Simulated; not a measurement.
in.yaml

```yaml
crystal:
  periodic: [false, false, false]
  atoms:
    - {symbol: B, position_ang: [0.000000, 0.000000, -0.036096]}
    - {symbol: B, position_ang: [0.000000, 0.000000, -1.558808]}
    - {symbol: H, position_ang: [0.000000, 0.000000, 1.594904]}
basis:
  gaussian: {orbitals: STO-3G}
magnetization: {spin_polarized: true, initial_magnetization: 1}
hamiltonian: {xc: {name: r2SCAN}}
correlation: {method: ccsdt_q_b, electrons: valence, diis_vectors: 2}
```

```sh
$ dft run in.yaml --threads 1 --pin off --events-out ev --progress --plain --max-ram 2393MiB
```

Output:

```
167 factors; integrals over basis functions are off by at most 4.5e-8 eV
mean field evaluation 1: about -1338.4055 eV, gradient 9.7e0 eV
mean field evaluation 2: about -1338.3581 eV, gradient 9.7e0 eV
mean field evaluation 4: about -1332.7932 eV, gradient 2.7e1 eV
mean field evaluation 8: about -1340.1239 eV, gradient 5.2e0 eV
mean field evaluation 16: about -1341.3415 eV, gradient 1.7e-4 eV
mean field evaluation 32: about -1341.0954 eV, gradient 1.6e-2 eV
mean field evaluation 64: about -1341.3410 eV, gradient 1.2e-1 eV
mean field evaluation 96: about -1341.3175 eV, gradient 9.1e-1 eV
mean field evaluation 128: about -1331.8317 eV, gradient 1.0e1 eV
mean field -1341.34152043 eV, -49.2933916820 hartree, gradient 2.7e-6 eV, S^2 1.752526; 12 other end points of the search recorded, 0 dependent functions left out
2 core orbitals not correlated: weight in the atoms' cores, before any rotation towards them, 1.000 or more for the frozen orbitals, at most 0.000 for the correlated occupied ones
reference -1332.58469925 eV, -48.9715844390 hartree; 4, 3 occupied and 5, 6 virtual orbitals, 167 factors
second order -1.95244841 eV of doubles, -0.04884558 eV of singles
cycle   1  -2.56311907 eV  change   -5.6e-1 eV  update   8.3e-2
...
cycle  24  -2.60048280 eV  change    2.2e-6 eV  update   9.2e-7
cycle  25  -2.60048213 eV  change    6.8e-7 eV  update   8.0e-7
cycle  26  -2.60048067 eV  change    1.5e-6 eV  update   7.5e-7
cycle  27  -2.60048011 eV  change    5.5e-7 eV  update   7.0e-7
cycle  28  -2.60048082 eV  change   -7.0e-7 eV  update   7.1e-7
cycle  29  -2.60048104 eV  change   -2.2e-7 eV  update   7.1e-7
cycle  30  -2.60048165 eV  change   -6.1e-7 eV  update   7.1e-7
cycle  31  -2.60048304 eV  change   -1.4e-6 eV  update   6.9e-7
cycle  32  -2.60048349 eV  change   -4.5e-7 eV  update   6.5e-7
cycle  33  -2.60048364 eV  change   -1.5e-7 eV  update   6.4e-7
perturbative correction -0.02892058 eV, -0.0010628118 hartree
WARN: these amplitudes may be one of several solutions (largest doubles amplitude 0.99, level shift 0.00 eV)
Total energy: -1335.21410347 eV, -49.0682132619 hartree
```

Ran on 1 thread of Arm Neoverse V1, shared host: 7.5 s wall, 0.16 GiB peak host memory.
